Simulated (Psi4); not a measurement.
# P2H4 (diphosphine): B3LYP/6-31G(d) (spherical functions, sweep point 5)

Aim: the vertical singlet–triplet gap of P2H4 (diphosphine) at B3LYP/6-31G* (spherical functions, sweep point 5), from 2 runs. 

The results are computed with Psi4 1.11.

4 further runs of the same task are left out: 4 set aside as unsound or not needed.

**1. The system as given**

The species is P2H4 (6 atoms), meant as a singlet with charge 0. As SMILES, `PP`. The shape is that of a PBE0-D4/def2-TZVP optimisation. This is one conformer, not always the lowest.

Bond lengths: P1–P2 2.227 Å, P1–H3 1.422 Å, P1–H4 1.422 Å, P2–H5 1.422 Å, P2–H6 1.422 Å. Angles: P1–P2–H5 93.6°, P1–P2–H6 93.6°, P2–P1–H3 93.6°, P2–P1–H4 93.6°, H5–P2–H6 92.0°, H3–P1–H4 92.0°.

**2. The energy at B3LYP/6-31G(d) (spherical functions, sweep point 5)**

input.inp reads:

```
memory 1600 MB

molecule m {
  0 1
  P      0.68993901    -1.98194476    -0.15552446
  P     -0.69012798     1.98251168     0.14758761
  H     -0.93919388    -2.87540727     1.78579119
  H     -1.08111232    -2.63219952    -2.06906113
  H      0.95015430     2.88107645    -1.78182276
  H      1.07034088     2.62596342     2.07302956
  units bohr
  symmetry c1
}

set basis 6-31G*
set puream true
set scf_type pk
set dft_radial_points 75
set dft_spherical_points 302

e_tot, wfn = energy("b3lyp", return_wfn=True)
print_variables()
```

On the command line:

```sh
$ psi4 -n 1 input.inp input.out
```

input.out:

```text
[...]
  Running in c1 symmetry.
[...]
  Nuclear repulsion =   88.619053925091251
[...]
  Multiplicity = 1
[...]
  Nalpha       = 17
  Nbeta        = 17
[...]
    Number of basis functions: 44
[...]
   @RKS iter   1:  -685.03530720024196   -2.59753e-01   5.91293e-03 ADIIS/DIIS
[...]
   @RKS iter   6:  -685.08952103202785   -5.88975e-08   9.74043e-07 DIIS
[...]
    Orbital Energies [Eh]
    ---------------------
    Doubly Occupied:
       1A    -77.067299     2A    -77.067274     3A     -6.556363
       4A     -6.556355     5A     -4.717285     6A     -4.717234
       7A     -4.717225     8A     -4.717077     9A     -4.713223
      10A     -4.713152    11A     -0.691226    12A     -0.591976
      13A     -0.417046    14A     -0.370627    15A     -0.346538
      16A     -0.327270    17A     -0.242382
[...]
  @RKS Final Energy:  -685.08952103202785
   => Energetics <=
    Nuclear Repulsion Energy =             88.6190539250912508
    One-Electron Energy =               -1122.8226645188133261
    Two-Electron Energy =                 387.7923343366132940
    DFT Exchange-Correlation Energy =     -38.6782447749191363
    Empirical Dispersion Energy =           0.0000000000000000
    VV10 Nonlocal Energy =                  0.0000000000000000
    Total Energy =                       -685.0895210320278466
[...]
 Multipole Moments:
 ------------------------------------------------------------------------------------
     Multipole            Electronic (a.u.)      Nuclear  (a.u.)        Total (a.u.)
 ------------------------------------------------------------------------------------
 L = 1.  Multiply by 2.5417464519 to convert [e a0] to [Debye]
 Dipole X            :         -0.0001755            0.0002725            0.0000969
 Dipole Y            :          0.0007402           -0.0008175           -0.0000773
 Dipole Z            :         -0.0097306            0.0114446            0.0017140
 Magnitude           :                                                    0.0017185
[...]
```

It took 1.7 s on 1 thread of AMD EPYC 9R45 (Zen 5), shared host; peak memory 0.36 GiB.

**3. The triplet, same level**

calc.inp reads:

```
memory 1600 mb

molecule {
  0 3
  P      0.68993901    -1.98194476    -0.15552446
  P     -0.69012798     1.98251168     0.14758761
  H     -0.93919388    -2.87540727     1.78579119
  H     -1.08111232    -2.63219952    -2.06906113
  H      0.95015430     2.88107645    -1.78182276
  H      1.07034088     2.62596342     2.07302956
  units au
  symmetry c1
}

set reference uks
set puream true
set scf_type pk
set dft_radial_points 75
set dft_spherical_points 302
set maxiter 150

energy('b3lyp/6-31G*')
print_variables()
```

On the command line:

```sh
$ psi4 -i calc.inp -o calc.out -n 1
```

calc.out:

```text
[...]
  Running in c1 symmetry.
[...]
  Nuclear repulsion =   88.619053925091251
[...]
  Multiplicity = 3
[...]
  Nalpha       = 18
  Nbeta        = 16
[...]
    Number of basis functions: 44
[...]
   @UKS iter   1:  -684.86060038989331   -8.50465e-02   6.44677e-03 ADIIS/DIIS
[...]
   @UKS iter   8:  -684.92700720290384   -1.73011e-08   5.73280e-07 DIIS
[...]
   @S^2 Observed:                2.004764084E+00
[...]
    Orbital Energies [Eh]
    ---------------------
    Alpha Occupied:
       1A    -77.076861     2A    -77.076826     3A     -6.566294
       4A     -6.566272     5A     -4.730201     6A     -4.729981
       7A     -4.725992     8A     -4.725966     9A     -4.724156
      10A     -4.724076    11A     -0.704904    12A     -0.608731
      13A     -0.424131    14A     -0.377337    15A     -0.359379
      16A     -0.357924    17A     -0.286706    18A     -0.085237
    Alpha Virtual:
      19A      0.005979    20A      0.020753    21A      0.035946
      22A      0.102155    23A      0.226245    24A      0.262694
      25A      0.274219    26A      0.296785    27A      0.306344
[...]
  @UKS Final Energy:  -684.92700720290384
   => Energetics <=
    Nuclear Repulsion Energy =             88.6190539250912508
    One-Electron Energy =               -1122.4311491211146858
    Two-Electron Energy =                 387.5576495243415707
    DFT Exchange-Correlation Energy =     -38.6725615312220228
    Empirical Dispersion Energy =           0.0000000000000000
    VV10 Nonlocal Energy =                  0.0000000000000000
    Total Energy =                       -684.9270072029039511
[...]
 Multipole Moments:
 ------------------------------------------------------------------------------------
     Multipole            Electronic (a.u.)      Nuclear  (a.u.)        Total (a.u.)
 ------------------------------------------------------------------------------------
 L = 1.  Multiply by 2.5417464519 to convert [e a0] to [Debye]
 Dipole X            :         -0.0003828            0.0002725           -0.0001103
 Dipole Y            :          0.0009792           -0.0008175            0.0001617
 Dipole Z            :         -0.0109469            0.0114446            0.0004977
 Magnitude           :                                                    0.0005348
[...]
```

Run time: 2.5 s. Hardware: 1 thread of AMD EPYC 9R45 (Zen 5), shared host; peak memory 0.36 GiB.

**4. Summary of results**

At B3LYP/6-31G* (spherical functions, sweep point 5):

```
                                        quantity          value
                           singlet: total energy  -685.08952 Eh
                          singlet: dipole moment         0.00 D
                            singlet: HOMO energy       -6.60 eV
                            singlet: LUMO energy       -0.24 eV
                          singlet: HOMO–LUMO gap        6.35 eV
                           triplet: total energy  -684.92701 Eh
                          triplet: dipole moment         0.00 D
     triplet: HOMO energy (highest over α and β)       -2.32 eV
                                   triplet: ⟨S²⟩          2.005
vertical energy of the triplet above the singlet       4.422 eV
```

What this shows: At this shape the triplet lies 4.42 eV (102 kcal/mol) above the singlet.
